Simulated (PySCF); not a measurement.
Molecule: `CC=O`, C2H4O.

Numbering as in the mapped SMILES `[CH3:1][CH:2]=[O:3]`. Each H is labelled by its parent atom.

Geometry PBE0-D3(BJ)/def2-SVP throughout; GIAO in PySCF, gas phase, one conformer, non-relativistic; equivalent atoms averaged; functional PBE0.

**Question.** How do the shifts δ (against TMS, H2O at the same level) depend on the basis set? (ppm; last column core-seconds on shared hosts with different chips, so compare them loosely)

**Answer.** 
```csv
basis set,functions,C2,C1,O3,H(C2),H(C1),core-s
STO-3G,19,132.3,27.3,622.0,9.57,2.18,0.75
6-31G,35,191.0,32.4,689.5,10.75,2.35,1.4
pcSseg-0,35,213.2,36.7,811.3,10.52,2.53,2.8
6-31G*,50,185.0,30.0,633.7,9.90,1.93,1.7
def2-SVP,62,190.3,30.0,675.7,9.48,1.90,2
cc-pVDZ,62,190.7,31.6,674.4,9.77,1.92,4.2
pcSseg-1,71,200.3,33.8,722.1,9.76,2.10,2.4
"6-311+G(2d,p)",105,200.1,32.9,673.2,10.16,2.09,3.4
aug-cc-pVDZ,105,195.1,32.1,642.0,10.25,2.19,6.7
def2-TZVP,117,201.1,33.2,687.8,10.10,2.04,4
IGLO-III,145,206.1,34.0,692.8,10.14,2.10,9.2
cc-pVTZ,146,199.1,32.6,690.1,10.02,2.04,10
pcSseg-2,164,207.5,34.3,697.2,10.07,2.08,6.7
```

**Question.** Which nucleus moves most, in ppm?

**Answer.** O3 (aldehyde oxygen): from 622.0 ppm with STO-3G to 811.3 ppm with pcSseg-0. The smallest spread is 0.62 ppm, at H(C1). Proton shifts span only some 12 ppm, so a few tenths of a ppm matter as much there as several ppm in carbon.

**Question.** Taking the largest basis, pcSseg-2 (164 functions), as the yardstick, rank the others by their worst heavy-atom deviation.

**Answer.** IGLO-III 4.4 ppm (145 functions), cc-pVTZ 8.3 ppm (146 functions), def2-TZVP 9.4 ppm (117 functions), 6-31G 16.5 ppm (35 functions), def2-SVP 21.5 ppm (62 functions), cc-pVDZ 22.8 ppm (62 functions), 6-311+G(2d,p) 24.0 ppm (105 functions), pcSseg-1 24.9 ppm (71 functions), aug-cc-pVDZ 55.3 ppm (105 functions), 6-31G* 63.6 ppm (50 functions), STO-3G 75.2 ppm (19 functions), pcSseg-0 114.1 ppm (35 functions).

A small basis that lands close on one nucleus may do so by chance; judge by the trend and by all nuclei.

Hardware used for the timed runs behind this: one thread of Arm Neoverse N1 or Arm Neoverse V2 (where recorded). Some machines were shared with other jobs.
